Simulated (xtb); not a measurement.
xtb input:

```bash
xtb mol.xyz --gfn 2 --sp --chrg 0 --uhf 0
```
mol.xyz:
```
3

O     -0.01015087     1.07558797    -0.21689088
O      0.00927284     0.00110539     0.42846783
O      0.00087803    -1.07669336    -0.21157695
```

Question: What final total energy does it print?

Answer: -11.92710 Eh (GFN2-xTB).
